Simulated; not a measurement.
## How the surface energy of the (100) face (lowest termination tried) of rutile GeO2 moves with the method

No measured value is used here.

| level (code) | value (J/m²) |
|---|---|
| PBE | 0.77 |
| PBEsol | 1.06 |
| r²SCAN | 1.19 |

Computed faces are unreconstructed. Each level is taken at its own relaxed cell. The program's density-functional and Hartree–Fock values are scalar-relativistic unless marked +SOC, with PAW data made under PBE.

The program is an electronic-structure code.
